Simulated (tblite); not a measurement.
# IPEA1-xTB run of C4H9NO (dimethylacetamide)

What is the vertical singlet–triplet gap of C4H9NO (dimethylacetamide) at IPEA1-xTB? 

The results are computed with tblite 0.8.0.

14 further runs of the same task are left out: 14 set aside as unsound or not needed.

### Step 1. The structure to begin with

The species is C4H9NO (15 atoms), meant as a singlet with charge 0. SMILES: `CC(=O)N(C)C`. Geometry: relaxed at PBE0-D4/def2-TZVP. This is one conformer, not always the lowest.

Bond lengths: C1–C2 1.511 Å, C2–O3 1.218 Å, C2–N4 1.363 Å, N4–C5 1.441 Å, N4–C6 1.438 Å, C1–H7 1.087 Å, C1–H8 1.092 Å, C1–H9 1.092 Å, C5–H10 1.087 Å, C5–H11 1.095 Å, C5–H12 1.095 Å, C6–H13 1.086 Å, C6–H14 1.096 Å, C6–H15 1.096 Å. Some angles: C1–C2–O3 120.6°, C1–C2–N4 117.5°, O3–C2–N4 121.9°, C2–N4–C5 119.3°, C2–N4–C6 125.2°, C5–N4–C6 115.5°, C2–C1–H7 107.2°, C2–C1–H8 111.8°, C2–C1–H9 111.8°, N4–C5–H10 108.6°.

### Step 2. Energy and forces at IPEA1-xTB

File geom.xyz:

```xyz
15

C      0.037710    -0.816600     1.838930
C      0.749310    -0.602340     0.523060
O      1.855480    -1.074700     0.332620
N      0.105730     0.133160    -0.427340
C      0.747930     0.362400    -1.697140
C     -1.198020     0.720150    -0.277750
H      0.694270    -1.415630     2.464720
H     -0.908610    -1.346310     1.707190
H     -0.172530     0.127980     2.345820
H      1.720400    -0.123270    -1.686820
H      0.144230    -0.048170    -2.513750
H      0.877850     1.435490    -1.874130
H     -1.619020     0.506000     0.700100
H     -1.148400     1.808690    -0.397360
H     -1.886330     0.333180    -1.038140
```

File script.py:

```python
# IPEA1-xTB energy and gradient
import json
import numpy as np
from tblite.interface import Calculator
from tblite.interface import symbols_to_numbers

symbols = list(map(str, np.loadtxt("geom.xyz", skiprows=2, usecols=0, dtype=str, ndmin=1)))
numbers = np.array(symbols_to_numbers(symbols))
positions = np.loadtxt("geom.xyz", skiprows=2, usecols=(1, 2, 3), ndmin=2) / 0.52917721

calculator = Calculator("IPEA1-xTB", numbers, positions, charge=0, uhf=0)
calculator.set("accuracy", 0.1)
calculator.add("spin-polarization", 1.0)
wfn = calculator.singlepoint()

print(f"total energy: {wfn.get('energy') * 627.5095:.8f} kcal/mol")
eps = np.atleast_2d(wfn.get("orbital-energies")) * 27.211386
occ = np.atleast_2d(wfn.get("orbital-occupations"))
filled = occ.sum(axis=0) if eps.shape[0] == 1 else occ[0]
homo = np.nonzero(filled > 0.5)[0].max()
print("  MO   occupation   energy/eV")
for i in range(max(0, homo - 4), min(eps.shape[1], homo + 5)):
    print(f"{i + 1:4d} {filled[i]:10.4f} {eps[0, i]:12.4f}")
mu = wfn.get("dipole") * 2.541746
print(f"|mu|: {np.linalg.norm(mu):.4f} D, components " + " ".join(f"{c:.4f}" for c in mu))
q = wfn.get("charges")
g = wfn.get("gradient")
print("atom     charge      dE/dx        dE/dy        dE/dz   (Eh/bohr)")
for i, s in enumerate(symbols):
    print(f"{s:<2}{i + 1:<3} {q[i]:9.4f} {g[i, 0]:12.7f} {g[i, 1]:12.7f} {g[i, 2]:12.7f}")
print(f"gradient norm {np.linalg.norm(g):.6f} Eh/bohr")
out = {k: np.asarray(wfn.get(k)).tolist() for k in ("energy", "gradient", "charges", "dipole", "orbital-energies", "orbital-occupations")}
out.update(symbols=symbols, positions=(positions * 0.529177210903).tolist())
json.dump(out, open("results.json", "w"))
```

Started as:

```console
$ python script.py
```

The log of the run:

```text
------------------------------------------------------------
  cycle        total energy    energy error   density error
------------------------------------------------------------
      1     -22.92609467094  -2.3262430E+01   3.6017402E-01
      2     -23.08741398736  -1.6131932E-01   2.3354408E-01
      3     -23.06952666912   1.7887318E-02   1.5898953E-01
      4     -23.31002415151  -2.4049748E-01   1.4973433E-02
      5     -23.31282012143  -2.7959699E-03   3.6259766E-03
      6     -23.31293375366  -1.1363223E-04   1.4472262E-03
      7     -23.31295680214  -2.3048473E-05   4.9857908E-04
      8     -23.31295770723  -9.0509363E-07   1.9239293E-04
      9     -23.31295786250  -1.5527029E-07   4.4514721E-05
     10     -23.31295788829  -2.5788662E-08   1.5931205E-05
     11     -23.31295789116  -2.8665141E-09   8.1174287E-07
------------------------------------------------------------

 total:                                   0.013 sec
total energy: -14629.10254980 kcal/mol
  MO   occupation   energy/eV
  14     1.0000     -14.4894
  15     1.0000     -14.1428
  16     1.0000     -14.0045
  17     1.0000     -11.3728
  18     1.0000     -11.3638
  19     0.0000      -6.0903
  20     0.0000      -5.4952
  21     0.0000      -5.1055
  22     0.0000      -4.2576
|mu|: 5.0257 D, components -4.3878 2.4042 -0.4734
atom     charge      dE/dx        dE/dy        dE/dz   (Eh/bohr)
C 1     -0.0598    0.0053554   -0.0016879   -0.0021950
C 2      0.2022    0.0035544   -0.0038744    0.0048956
O 3     -0.3626   -0.0027814    0.0007468    0.0014527
N 4     -0.1671   -0.0028116    0.0060717   -0.0107065
C 5      0.0085   -0.0014708   -0.0027909    0.0082374
C 6      0.0118    0.0101641   -0.0058012    0.0016285
H 7      0.0347    0.0000251    0.0013280   -0.0031164
H 8      0.0375   -0.0029785   -0.0004036    0.0019112
H 9      0.0375   -0.0022516    0.0010556    0.0025424
H 10     0.0440    0.0002482   -0.0006115    0.0010600
H 11     0.0377   -0.0016273   -0.0001036   -0.0026315
H 12     0.0378   -0.0002624    0.0027418   -0.0013678
H 13     0.0485   -0.0009416    0.0006083   -0.0003178
H 14     0.0446   -0.0015626    0.0024437   -0.0002265
H 15     0.0447   -0.0026593    0.0002773   -0.0011664
gradient norm 0.023472 Eh/bohr
```

Wall time 0.16 s (1 thread of Arm Neoverse V1, shared host).

### Step 3. The triplet at the same level

File calc.py:

```python
import json
import numpy as np
from tblite.interface import Calculator

symbols = ["C", "C", "O", "N", "C", "C", "H", "H", "H", "H", "H", "H", "H", "H", "H"]
numbers = np.array([6, 6, 8, 7, 6, 6, 1, 1, 1, 1, 1, 1, 1, 1, 1])
positions = np.array([
    [0.037710, -0.816600, 1.838930],
    [0.749310, -0.602340, 0.523060],
    [1.855480, -1.074700, 0.332620],
    [0.105730, 0.133160, -0.427340],
    [0.747930, 0.362400, -1.697140],
    [-1.198020, 0.720150, -0.277750],
    [0.694270, -1.415630, 2.464720],
    [-0.908610, -1.346310, 1.707190],
    [-0.172530, 0.127980, 2.345820],
    [1.720400, -0.123270, -1.686820],
    [0.144230, -0.048170, -2.513750],
    [0.877850, 1.435490, -1.874130],
    [-1.619020, 0.506000, 0.700100],
    [-1.148400, 1.808690, -0.397360],
    [-1.886330, 0.333180, -1.038140],
]) / 0.5291772  # angstrom to bohr

calculator = Calculator("IPEA1-xTB", numbers, positions, charge=0, uhf=2)
calculator.set("accuracy", 0.1)
calculator.add("spin-polarization", 1.0)
sp = calculator.singlepoint()

print(f"total energy: {sp.get('energy') * 27.211386:.8f} eV")
eps = np.atleast_2d(sp.get("orbital-energies")) * 27.211386
occ = np.atleast_2d(sp.get("orbital-occupations"))
filled = occ.sum(axis=0) if eps.shape[0] == 1 else occ[0]
homo = np.nonzero(filled > 0.5)[0].max()
print(f"HOMO {eps[0, homo]:.4f} eV")
if homo + 1 < eps.shape[1]:
    print(f"LUMO {eps[0, homo + 1]:.4f} eV, gap {eps[0, homo + 1] - eps[0, homo]:.4f} eV")
mu = sp.get("dipole") * 2.541746
print(f"Dipole moment: {np.linalg.norm(mu):.4f} D, components " + " ".join(f"{c:.4f}" for c in mu))
q = sp.get("charges")
g = sp.get("gradient")
print("atom     charge      dE/dx        dE/dy        dE/dz   (Eh/bohr)")
for i, s in enumerate(symbols):
    print(f"{s:<2}{i + 1:<3} {q[i]:9.4f} {g[i, 0]:12.7f} {g[i, 1]:12.7f} {g[i, 2]:12.7f}")
print(f"gradient norm {np.linalg.norm(g):.6f} Eh/bohr")
out = {k: np.asarray(sp.get(k)).tolist() for k in ("energy", "gradient", "charges", "dipole", "orbital-energies", "orbital-occupations")}
out.update(symbols=symbols, positions=(positions * 0.529177210903).tolist())
json.dump(out, open("results.json", "w"))
```

Started as:

```console
$ python calc.py
```

The log of the run:

```text
------------------------------------------------------------
  cycle        total energy    energy error   density error
------------------------------------------------------------
      1     -22.34938082397  -2.2685716E+01   3.5574501E-01
      2     -22.15491204416   1.9446878E-01   3.4757839E-01
      3     -22.93465498638  -7.7974294E-01   1.9365375E-01
      4     -22.77339314111   1.6126185E-01   1.3243003E-01
      5     -22.98034628771  -2.0695315E-01   7.6108672E-02
      6     -23.07525767839  -9.4911391E-02   5.3402834E-02
      7     -23.09396989890  -1.8712221E-02   4.5689698E-02
      8     -23.09574139110  -1.7714922E-03   3.8707130E-02
      9     -23.09900409916  -3.2627081E-03   3.3800958E-02
     10     -23.07878035160   2.0223748E-02   5.1112121E-02
     11     -23.10036391241  -2.1583561E-02   2.2858190E-02
     12     -23.09749297721   2.8709352E-03   2.8142584E-02
     13     -23.10559808724  -8.1051100E-03   5.6524266E-03
     14     -23.10595559390  -3.5750666E-04   3.6916556E-03
     15     -23.10597376914  -1.8175234E-05   2.8934236E-03
     16     -23.10598789218  -1.4123047E-05   1.8675776E-03
     17     -23.10600325564  -1.5363459E-05   6.8782281E-04
     18     -23.10600400559  -7.4994625E-07   3.1672484E-04
     19     -23.10600473218  -7.2659745E-07   2.0119902E-04
     20     -23.10600486043  -1.2824272E-07   9.3325653E-05
     21     -23.10600495804  -9.7611114E-08   1.1229991E-05
     22     -23.10600495419   3.8453223E-09   2.3352357E-05
     23     -23.10600495891  -4.7188635E-09   2.9231057E-06
     24     -23.10600495895  -3.4361847E-11   4.2313119E-07
------------------------------------------------------------

 total:                                   0.022 sec
total energy: -628.74641986 eV
HOMO -6.1969 eV
LUMO -6.0856 eV, gap 0.1113 eV
Dipole moment: 2.5361 D, components -2.2075 0.6415 1.0712
atom     charge      dE/dx        dE/dy        dE/dz   (Eh/bohr)
C 1     -0.0446    0.0018723   -0.0010888    0.0004872
C 2      0.2071    0.0039589    0.0118362   -0.0313110
O 3     -0.2918   -0.0091967    0.0020652    0.0056695
N 4     -0.0597    0.0283454   -0.0354699    0.0488474
C 5      0.0154   -0.0015131    0.0076408   -0.0162508
C 6      0.0142   -0.0101703    0.0090947   -0.0092200
H 7      0.0466    0.0010628    0.0005171   -0.0024338
H 8      0.0350   -0.0053308   -0.0025350    0.0014192
H 9      0.0351   -0.0021652    0.0037773    0.0041791
H 10     0.0240    0.0033841   -0.0023765    0.0017139
H 11     0.0085   -0.0024420   -0.0067201   -0.0076894
H 12     0.0081    0.0053513    0.0090306   -0.0008508
H 13     0.0023   -0.0029112   -0.0001277    0.0036226
H 14    -0.0001   -0.0012208    0.0099778    0.0042807
H 15    -0.0001   -0.0090247   -0.0056216   -0.0024637
gradient norm 0.082991 Eh/bohr
```

It took 0.16 s on 1 thread of Arm Neoverse V1, shared host.

### Step 4. Results

Level: IPEA1-xTB.

| quantity | value |
| --- | --- |
| singlet: total energy | -23.31296 Eh |
| singlet: dipole moment | 5.03 D |
| singlet: HOMO energy | -11.36 eV |
| singlet: LUMO energy | -6.09 eV |
| singlet: HOMO–LUMO gap | 5.27 eV |
| singlet: largest force on an atom | 0.649 eV/Å |
| triplet: total energy | -23.10600 Eh |
| triplet: dipole moment | 2.54 D |
| triplet: HOMO energy (as the program lists it) | -6.20 eV |
| triplet: LUMO energy (as the program lists it) | -6.09 eV |
| triplet: largest force on an atom | 3.429 eV/Å |
| vertical energy of the triplet above the singlet | 5.631 eV |

At this shape the triplet lies 5.63 eV (543 kJ/mol) above the singlet. The largest force (singlet) is 0.65 eV/Å: the shape isn't a stationary point for this species at this level. Mulliken charges (singlet) run from -0.36 on O3 to +0.20 on C2.
